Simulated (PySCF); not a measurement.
# Solver options tried on CF, part 4 of 4

PySCF 2.14.0; each run moves one setting of the base script, with the edits that it forces. The steps go on from the part before.

## 6. DIIS space 2

Edit 4 changes DIIS space: default → 2.

Contents of input.py:

```python
from pyscf import gto, scf, mcscf, mrpt

mol = gto.M(
    atom='C 0 0 0; F 0 0 1.371',
    basis='lanl2dz',
    charge=0,
    spin=1,
    verbose=4,
)
mf = scf.ROHF(mol)
mf.diis_space = 2
mf.kernel()
mc = mcscf.CASSCF(mf, 6, 5)
mc.kernel()
mc.analyze()
mrpt.NEVPT(mc).kernel()
mf.dip_moment()
print('orbital energies (hartree):', mf.mo_energy[..., max(0, mol.nelec[1]-3):mol.nelec[0]+3].round(4))
```

On the command line:

```
$ python input.py
```

Output:

```text
[... 27 set-up lines left out, the same as in an earlier log ...]
diis_space = 2
[... 8 set-up lines left out, the same as in an earlier log ...]
init E= -136.968081341199

WARN: HOMO -0.0153482571799537 >= LUMO -0.0153482571799503

cycle= 1 E= -137.082526127195  delta_E= -0.114  |g|= 0.425  |ddm|= 1.11
  HOMO = -0.237256265147754  LUMO = -0.030435207447653  gap/eV = 5.62789
cycle= 2 E= -137.124460235135  delta_E= -0.0419  |g|= 0.365  |ddm|= 0.587
  HOMO = -0.17177818745684  LUMO = 0.0224945551973681  gap/eV = 5.28643
cycle= 3 E= -137.154653289601  delta_E= -0.0302  |g|= 0.0442  |ddm|= 0.186
  HOMO = -0.143335656995708  LUMO = 0.047148037699448  gap/eV = 5.18333
cycle= 4 E= -137.155713632059  delta_E= -0.00106  |g|= 0.013  |ddm|= 0.0532
  HOMO = -0.146593441774293  LUMO = 0.0448764669987169  gap/eV = 5.21016
cycle= 5 E= -137.155868626279  delta_E= -0.000155  |g|= 0.00396  |ddm|= 0.0241
  HOMO = -0.144204544478348  LUMO = 0.0465522374974205  gap/eV = 5.19076
cycle= 6 E= -137.155881695414  delta_E= -1.31e-05  |g|= 0.0016  |ddm|= 0.00665
  HOMO = -0.145110379455877  LUMO = 0.0460092932785008  gap/eV = 5.20063
cycle= 7 E= -137.155882759004  delta_E= -1.06e-06  |g|= 0.000999  |ddm|= 0.0017
  HOMO = -0.144904050381329  LUMO = 0.0461381470947448  gap/eV = 5.19852
cycle= 8 E= -137.155883038621  delta_E= -2.8e-07  |g|= 0.000443  |ddm|= 0.000631
  HOMO = -0.144895949132893  LUMO = 0.0461550080428355  gap/eV = 5.19876
cycle= 9 E= -137.155883135886  delta_E= -9.73e-08  |g|= 0.000205  |ddm|= 0.000334
  HOMO = -0.144895544759561  LUMO = 0.0461588111745779  gap/eV = 5.19885
cycle= 10 E= -137.155883170975  delta_E= -3.51e-08  |g|= 0.000115  |ddm|= 0.00025
  HOMO = -0.144900463984956  LUMO = 0.0461591887007122  gap/eV = 5.19900
cycle= 11 E= -137.155883176537  delta_E= -5.56e-09  |g|= 7.62e-05  |ddm|= 0.000118
  HOMO = -0.144894062137684  LUMO = 0.0461621670478678  gap/eV = 5.19890
cycle= 12 E= -137.155883177791  delta_E= -1.25e-09  |g|= 3.13e-05  |ddm|= 3.9e-05
  HOMO = -0.144894771894871  LUMO = 0.0461621845540829  gap/eV = 5.19892
cycle= 13 E= -137.155883178324  delta_E= -5.33e-10  |g|= 1.47e-05  |ddm|= 2.43e-05
  HOMO = -0.144894394712987  LUMO = 0.0461625913839758  gap/eV = 5.19893
Extra cycle  E= -137.155883178482  delta_E= -1.58e-10  |g|= 7.89e-06  |ddm|= 1.35e-05
converged SCF energy = -137.155883178482

******** <class 'pyscf.mcscf.mc1step.CASSCF'> ********
CAS (3e+2e, 6o), ncore = 5, nvir = 7
max_cycle_macro = 50
max_cycle_micro = 4
conv_tol = 1e-07
conv_tol_grad = None
orbital rotation max_stepsize = 0.02
orbital rotation threshold for CI restart = 0.01
augmented hessian ah_max_cycle = 30
augmented hessian ah_conv_tol = 1e-12
augmented hessian ah_linear dependence = 1e-14
augmented hessian ah_level shift = 1e-08
augmented hessian ah_start_tol = 2.5
augmented hessian ah_start_cycle = 3
augmented hessian ah_grad_trust_region = 3
kf_trust_region = 3
kf_interval = 4
ci_response_space = 4
ci_grad_trust_region = 3
with_dep4 0
natorb = False
canonicalization = True
sorting_mo_energy = False
ao2mo_level = 2
internal_rotation = False
******** <class 'pyscf.fci.direct_spin1.FCISolver'> ********
max. cycles = 50
conv_tol = 1e-08
davidson only = False
linear dependence = 1e-12
level shift = 0.001
max iter space = 12
nroots = 1
pspace_size = 400
spin = None
CASCI E = -137.170175267546  S^2 = 0.7500000
Set conv_tol_grad to 0.000316228
macro iter   1 ( 21 JK    4 micro), CASSCF E = -137.184678767942  dE = -1.45035004e-02  S^2 = 0.7500000
               |grad[o]|=0.0326  |grad[c]|=0.0203  |ddm|=0.0645  |maxRot[o]|=0.313
macro iter   2 ( 21 JK    4 micro), CASSCF E = -137.209853923460  dE = -2.51751555e-02  S^2 = 0.7500000
               |grad[o]|=0.0456  |grad[c]|=0.0344  |ddm|=0.0541  |maxRot[o]|=0.296
macro iter   3 ( 21 JK    4 micro), CASSCF E = -137.219378437269  dE = -9.52451381e-03  S^2 = 0.7500000
               |grad[o]|=0.0373  |grad[c]|=0.017  |ddm|=0.0153  |maxRot[o]|=0.273
macro iter   4 ( 21 JK    4 micro), CASSCF E = -137.221918760449  dE = -2.54032318e-03  S^2 = 0.7500000
               |grad[o]|=0.0174  |grad[c]|=0.00735  |ddm|=0.0122  |maxRot[o]|=0.315
macro iter   5 ( 14 JK    4 micro), CASSCF E = -137.222318548751  dE = -3.99788302e-04  S^2 = 0.7500000
               |grad[o]|=0.00718  |grad[c]|=0.00213  |ddm|=0.0122  |maxRot[o]|=0.127
macro iter   6 ( 12 JK    4 micro), CASSCF E = -137.222348473986  dE = -2.99252349e-05  S^2 = 0.7500000
               |grad[o]|=0.00181  |grad[c]|=0.000387  |ddm|=0.00217  |maxRot[o]|=0.0243
macro iter   7 (  5 JK    2 micro), CASSCF E = -137.222349147781  dE = -6.73794631e-07  S^2 = 0.7500000
               |grad[o]|=0.000307  |grad[c]|=9.71e-05  |ddm|=0.000203  |maxRot[o]|=0.00284
macro iter   8 (  3 JK    1 micro), CASSCF E = -137.222349153300  dE = -5.51867174e-09  S^2 = 0.7500000
               |grad[o]|=4.98e-05  |grad[c]|=4.19e-05  |ddm|=4.73e-05  |maxRot[o]|=0.000214
1-step CASSCF converged in   8 macro (118 JK  27 micro) steps
CASSCF canonicalization
Density matrix diagonal elements [1.96625868e+00 1.96669876e+00 9.98225401e-01 3.35276854e-02
 3.34674242e-02 1.82204808e-03]
CASSCF energy = -137.222349153300
CASCI E = -137.222349153300  E(CI) = -9.39379565243377  S^2 = 0.7500000
Natural occ [1.97184263e+00 1.96680319e+00 9.98532346e-01 3.33629879e-02
 2.79437388e-02 1.51510265e-03]
Natural orbital (expansion on meta-Lowdin AOs) in CAS space
               #1        #2        #3        #4        #5
0 C 1s           0.00000   0.00281   0.00000  -0.00095  -0.00000
0 C 2s           0.00000   0.05443  -0.00000   0.27453  -0.00000
0 C 3s           0.00000   0.08064   0.00000  -0.06508   0.00000
0 C 2px          0.30553  -0.00000   0.17966   0.00000   0.75512
0 C 2py         -0.05721   0.00000   0.95949  -0.00000  -0.14139
0 C 2pz         -0.00000  -0.52460   0.00000   0.73235  -0.00000
0 C 3px         -0.00376  -0.00000   0.00391  -0.00000   0.05956
0 C 3py          0.00070  -0.00000   0.02087  -0.00000  -0.01115
0 C 3pz          0.00000   0.07759   0.00000  -0.16028   0.00000
1 F 1s          -0.00000   0.00060  -0.00000   0.00064  -0.00000
1 F 2s          -0.00000  -0.10295   0.00000  -0.24947   0.00000
1 F 3s          -0.00000   0.02171   0.00000  -0.05982  -0.00000
1 F 2px          0.93419  -0.00000  -0.03954  -0.00000  -0.25146
1 F 2py         -0.17492   0.00000  -0.21119  -0.00000   0.04708
1 F 2pz          0.00000   0.83539  -0.00000   0.42636  -0.00000
1 F 3px          0.00772   0.00000  -0.00407  -0.00000   0.57370
1 F 3py         -0.00145  -0.00000  -0.02172  -0.00000  -0.10742
1 F 3pz          0.00000  -0.01915  -0.00000  -0.33284   0.00000
               #6
0 C 1s          -0.00000
0 C 2s           0.00000
0 C 3s          -0.00000
0 C 2px          0.00120
0 C 2py          0.00640
0 C 2pz          0.00000
0 C 3px          0.11771
0 C 3py          0.62868
0 C 3pz         -0.00000
1 F 1s           0.00000
1 F 2s          -0.00000
1 F 3s          -0.00000
1 F 2px          0.00253
1 F 2py          0.01351
1 F 2pz          0.00000
1 F 3px          0.14145
1 F 3py          0.75543
1 F 3pz         -0.00000
<mo_coeff-mcscf|mo_coeff-hf>  1      1        0.99999991
<mo_coeff-mcscf|mo_coeff-hf>  2      2        0.99999900
<mo_coeff-mcscf|mo_coeff-hf>  3      3        0.93781566
<mo_coeff-mcscf|mo_coeff-hf>  4      5        0.99994647
<mo_coeff-mcscf|mo_coeff-hf>  5      4        0.72952155
<mo_coeff-mcscf|mo_coeff-hf>  5      7       -0.68042460
<mo_coeff-mcscf|mo_coeff-hf>  6      6        0.99937772
<mo_coeff-mcscf|mo_coeff-hf>  7      4        0.62392626
<mo_coeff-mcscf|mo_coeff-hf>  7      7        0.70337303
<mo_coeff-mcscf|mo_coeff-hf>  8      8        0.99995830
<mo_coeff-mcscf|mo_coeff-hf>  9      9        0.78107225
<mo_coeff-mcscf|mo_coeff-hf>  9      16       0.61222506
<mo_coeff-mcscf|mo_coeff-hf>  10     10       0.58511879
<mo_coeff-mcscf|mo_coeff-hf>  10     13       0.66654250
<mo_coeff-mcscf|mo_coeff-hf>  11     11       0.68899623
<mo_coeff-mcscf|mo_coeff-hf>  11     15       0.72475559
<mo_coeff-mcscf|mo_coeff-hf>  12     10      -0.79220136
<mo_coeff-mcscf|mo_coeff-hf>  12     13       0.58138546
<mo_coeff-mcscf|mo_coeff-hf>  13     12       0.95853782
<mo_coeff-mcscf|mo_coeff-hf>  14     14       0.93903433
<mo_coeff-mcscf|mo_coeff-hf>  15     9       -0.57082104
<mo_coeff-mcscf|mo_coeff-hf>  15     16       0.77900998
<mo_coeff-mcscf|mo_coeff-hf>  16     11      -0.72476029
<mo_coeff-mcscf|mo_coeff-hf>  16     15       0.68898028
<mo_coeff-mcscf|mo_coeff-hf>  17     17       0.92161822
<mo_coeff-mcscf|mo_coeff-hf>  18     18       0.99359874
** Largest CI components **
  [alpha occ-orbitals] [beta occ-orbitals]            CI coefficient
  [0 1 2]              [0 1]                           0.980879376337
 ** Mulliken pop on meta-lowdin orthogonal AOs  **
 ** Mulliken pop  **
pop of  0 C 1s            1.99999
pop of  0 C 2s            1.82912
pop of  0 C 3s            0.01359
pop of  0 C 2px           0.23536
pop of  0 C 2py           1.01572
pop of  0 C 2pz           0.72278
pop of  0 C 3px           0.00018
pop of  0 C 3py           0.00156
pop of  0 C 3pz           0.01322
pop of  1 F 1s            2.00000
pop of  1 F 2s            1.85619
pop of  1 F 3s            0.00158
pop of  1 F 2px           1.78876
pop of  1 F 2py           1.94716
pop of  1 F 2pz           1.55871
pop of  1 F 3px           0.00936
pop of  1 F 3py           0.00172
pop of  1 F 3pz           0.00498
 ** Mulliken atomic charges  **
charge of    0C =      0.16846
charge of    1F =     -0.16846
Mulliken spin population analysis on meta-Lowdin AOs:
 ** Mulliken pop on meta-lowdin orthogonal AOs  **
 ** Mulliken pop  **
pop of  0 C 1s            0.00000
pop of  0 C 2s           -0.00048
pop of  0 C 3s            0.00018
pop of  0 C 2px           0.03691
pop of  0 C 2py           0.91882
pop of  0 C 2pz           0.01337
pop of  0 C 3px           0.00003
pop of  0 C 3py           0.00101
pop of  0 C 3pz           0.00044
pop of  1 F 1s           -0.00000
pop of  1 F 2s           -0.00085
pop of  1 F 3s            0.00005
pop of  1 F 2px          -0.00314
pop of  1 F 2py           0.04434
pop of  1 F 2pz          -0.01199
pop of  1 F 3px           0.00021
pop of  1 F 3py           0.00129
pop of  1 F 3pz          -0.00018
 ** Mulliken atomic charges  **
charge of    0C =      5.02973
charge of    1F =      8.97027
spop of 0 C 1s          0.00000
spop of 0 C 2s         -0.00048
spop of 0 C 3s          0.00018
spop of 0 C 2px         0.03691
spop of 0 C 2py         0.91882
spop of 0 C 2pz         0.01337
spop of 0 C 3px         0.00003
spop of 0 C 3py         0.00101
spop of 0 C 3pz         0.00044
spop of 1 F 1s         -0.00000
spop of 1 F 2s         -0.00085
spop of 1 F 3s          0.00005
spop of 1 F 2px        -0.00314
spop of 1 F 2py         0.04434
spop of 1 F 2pz        -0.01199
spop of 1 F 3px         0.00021
spop of 1 F 3py         0.00129
spop of 1 F 3pz        -0.00018
Mulliken atomic spins:
spin of  0C =      0.97027
spin of  1F =      0.02973

******** <class 'pyscf.mrpt.nevpt2.NEVPT'> ********
NEVPT2 (3e+2e, 6o), ncore = 5, nvir = 7
root = 0
Natural occ [1.97184263e+00 1.96680319e+00 9.98532346e-01 3.33629879e-02
 2.79437388e-02 1.51510265e-03]
Natural orbital (expansion on meta-Lowdin AOs) in CAS space
               #1        #2        #3        #4        #5
0 C 1s           0.00000   0.00281   0.00000  -0.00095  -0.00000
0 C 2s           0.00000   0.05443  -0.00000   0.27453  -0.00000
0 C 3s           0.00000   0.08064   0.00000  -0.06508   0.00000
0 C 2px          0.30553  -0.00000   0.17966   0.00000   0.75512
0 C 2py         -0.05721   0.00000   0.95949  -0.00000  -0.14139
0 C 2pz         -0.00000  -0.52460   0.00000   0.73235  -0.00000
0 C 3px         -0.00376  -0.00000   0.00391  -0.00000   0.05956
0 C 3py          0.00070  -0.00000   0.02087  -0.00000  -0.01115
0 C 3pz          0.00000   0.07759   0.00000  -0.16028   0.00000
1 F 1s          -0.00000   0.00060  -0.00000   0.00064  -0.00000
1 F 2s          -0.00000  -0.10295   0.00000  -0.24947   0.00000
1 F 3s          -0.00000   0.02171   0.00000  -0.05982  -0.00000
1 F 2px          0.93419  -0.00000  -0.03954  -0.00000  -0.25146
1 F 2py         -0.17492   0.00000  -0.21119  -0.00000   0.04708
1 F 2pz          0.00000   0.83539  -0.00000   0.42636  -0.00000
1 F 3px          0.00772   0.00000  -0.00407  -0.00000   0.57370
1 F 3py         -0.00145  -0.00000  -0.02172  -0.00000  -0.10742
1 F 3pz          0.00000  -0.01915  -0.00000  -0.33284   0.00000
               #6
0 C 1s          -0.00000
0 C 2s           0.00000
0 C 3s          -0.00000
0 C 2px          0.00120
0 C 2py          0.00640
0 C 2pz          0.00000
0 C 3px          0.11771
0 C 3py          0.62868
0 C 3pz         -0.00000
1 F 1s           0.00000
1 F 2s          -0.00000
1 F 3s          -0.00000
1 F 2px          0.00253
1 F 2py          0.01351
1 F 2pz          0.00000
1 F 3px          0.14145
1 F 3py          0.75543
1 F 3pz         -0.00000
<CAS-nat-orb|mo-hf>  6      6        0.99858429
<CAS-nat-orb|mo-hf>  7      4        0.62399802
<CAS-nat-orb|mo-hf>  7      7        0.70335285
<CAS-nat-orb|mo-hf>  8      8        0.99979608
<CAS-nat-orb|mo-hf>  9      10       0.58517270
<CAS-nat-orb|mo-hf>  9      13       0.66658187
<CAS-nat-orb|mo-hf>  10     9        0.77942052
<CAS-nat-orb|mo-hf>  10     16       0.61313256
<CAS-nat-orb|mo-hf>  11     11       0.68884629
<CAS-nat-orb|mo-hf>  11     15       0.72467506
Sr    (-1)',   E = -0.00249505858118
Si    (+1)',   E = -0.02001577239258
Sijrs (0)  ,   E = -0.01192786332827
Sijr  (+1) ,   E = -0.01435310253668
Srsi  (-1) ,   E = -0.00963964446781
Srs   (-2) ,   E = -0.00309474972463
Sij   (+2) ,   E = -0.00634656566797
Sir   (0)' ,   E = -0.03449378869854
Nevpt2 Energy = -0.102366545397659
Dipole moment(X, Y, Z, Debye):  0.00000, -0.00000, -0.61427
orbital energies (hartree): [-0.724  -0.7063 -0.5706 -0.1449  0.0462  0.2466  0.4418]
```

It took 3.1 s on 1 thread, shared host.

Result: E(SCF) = -137.155883 Eh (no change), 13 cycles, E(CAS) − E(SCF) = -0.06647 Eh, NEVPT2 = -0.10237 Eh, μ = 0.61 D (of the SCF density).

Natural occupations of the active orbitals: 1.97, 1.97, 1.00, 0.03, 0.03, 0.00. All lie within 0.1 of a whole number.

## 7. All runs together

This closing draws on all 4 parts.

```csv
run,E(SCF) (hartree),from base (eV),cycles,SCF dipole (D),after the SCF
base,-137.155883,0,10,0.61,"NEVPT2 correlation -4.594 eV (from the SCF energy, the CASSCF gain included)"
convergence threshold 1e-13 hartree,-137.155883,0.0000,12,0.61,"NEVPT2 correlation -4.594 eV (from the SCF energy, the CASSCF gain included)"
convergence threshold 1e-11 hartree,-137.155883,0.0000,11,0.61,"NEVPT2 correlation -4.594 eV (from the SCF energy, the CASSCF gain included)"
initial guess core,-137.155883,0.0000,10,0.61,"NEVPT2 correlation -4.594 eV (from the SCF energy, the CASSCF gain included)"
DIIS space 2,-137.155883,0.0000,13,0.61,"NEVPT2 correlation -4.594 eV (from the SCF energy, the CASSCF gain included)"
```

Wall time on 1 thread, shared host, start-up included: base 2.7 s; convergence threshold 1e-13 hartree 4 s; convergence threshold 1e-11 hartree 3.7 s; initial guess core 3.4 s; DIIS space 2 3.1 s.

Distance from each run's final energy (log10 hartree) by cycle:

```csv
run,cycle 1,cycle 2,cycle 3,cycle 5,cycle 8,cycle 12
base,-1.1,-1.5,-2.9,-5.1,-9.0,done
convergence threshold 1e-13 hartree,-1.1,-1.5,-2.9,-5.1,-9.0,< -11
convergence threshold 1e-11 hartree,-1.1,-1.5,-2.9,-5.1,-9.0,done
initial guess core,-1.1,-1.5,-2.9,-5.1,-9.0,done
DIIS space 2,-1.1,-1.5,-2.9,-4.8,-6.9,-9.2
```

What this shows: The SCF energy stays the same, to the digits that matter, with convergence threshold 1e-13 hartree or convergence threshold 1e-11 hartree or initial guess core or DIIS space 2. PySCF falls back to minao for a guess that it doesn't know or can't read, so that run repeats the base. The base needs 10 cycles and the run with DIIS space 2 needs 13.
